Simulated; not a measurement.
## TO phonon frequency at X of rock-salt MgSe at several levels of theory

No measured value is used here.

```csv
level (code),value (cm⁻¹),cell (Å³/atom)
LDA,211,19.59
PBE,…,20.89
r²SCAN,196,20.48
```

Q: What belongs in the gaps?

A: 
- PBE, value (cm⁻¹): 187

Each level is taken at its own relaxed cell. Cutoffs differ between the levels. The program's density-functional and Hartree–Fock values are scalar-relativistic unless marked +SOC, with PAW data made under PBE.
